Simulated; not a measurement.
Born–Oppenheimer molecular dynamics of BClFH3 (6 atoms, charge 0, multiplicity 1). It starts at the highest image of a converged band. Of that band: Neighbouring images differ by up to 1.6 eV, so the band resolves the path poorly. A vibrational analysis at the climbing image gives one clearly imaginary mode, 1396i cm⁻¹: a first-order saddle point.

All numbers below come from RHF/def2-SVP.

| Item | Value |
| --- | --- |
| ensemble | NVE (velocity Verlet) |
| time step | 0.5 fs |
| steps asked | 200 |
| starting velocities drawn for | 300 K |
| seed | 8126 |

First frame:

```xyz
6
Properties=species:S:1:pos:R:3
B 0.037 0.169 0.084
H 0.036 -0.192 1.348
F 1.208 -0.047 -0.476
H -1.004 -0.068 -0.431
Cl -0.060 2.226 0.708
H 0.033 0.834 1.391
```

Problem. What does the run give?

Solution. The run went to its last step.

```json
{
 "steps done": "200",
 "time covered": "100 fs",
 "mean temperature over the second half": "3523 K",
 "spread of the potential energy over the second half": "26.5 meV per atom",
 "mean potential energy of the second half above the start": "-277.7 meV per atom"
}
```

The conserved energy stayed within 0.27 meV per atom of its start (net change -0.074 meV per atom), so the integration is sound. The kinetic energy rose, since the run started high on the potential surface and went downhill. It ends in pieces (BClFH + H2), so much of that is their flight and rotation, not heat. A run of 0.1 ps of so small a system gives no equilibrium averages. The orbitals stay closed-shell, which can raise the energy where a bond breaks towards radicals; this wasn't checked here.

Problem. What happens to the structure?

Solution. Between its relaxed ends the band would form B1–Cl5, H2–H6 and break B1–H2, Cl5–H6. These pairs go: B1–Cl5 2.15 → 1.89 Å, H2–H6 1.03 → 0.72 Å, B1–H2 1.31 → 11.50 Å, Cl5–H6 1.55 → 11.42 Å. In the last frame they stand as after the step (other bonds may differ from the relaxed reactants and products). It ends as BClFH + H2. Pairs count as bonded within 1.25 times the sum of covalent radii (0.12 Å more for H–H). This is one draw of velocities; another would differ in detail.

Problem. How do temperature and energy run in time?

Solution. 
| time (fs) | T (K) | potential energy less start (eV) | conserved less start (meV/atom) |
| --- | --- | --- | --- |
| 0 | 300 | 0.000 | 0.00 |
| 8 | 323 | -0.012 | 0.08 |
| 16 | 1763 | -0.756 | 0.11 |
| 24 | 3590 | -1.702 | -0.14 |
| 32 | 3364 | -1.585 | -0.09 |
| 40 | 3998 | -1.913 | -0.05 |
| 48 | 3689 | -1.752 | 0.09 |
| 56 | 3209 | -1.503 | 0.12 |
| 64 | 3636 | -1.726 | -0.12 |
| 72 | 3403 | -1.605 | -0.09 |
| 80 | 4200 | -2.016 | -0.04 |
| 88 | 3347 | -1.575 | 0.11 |
| 96 | 3297 | -1.549 | 0.07 |

Run time: 81 s on 1 thread of Arm Neoverse V2, with other jobs on the host, peak memory 0.098 GiB.
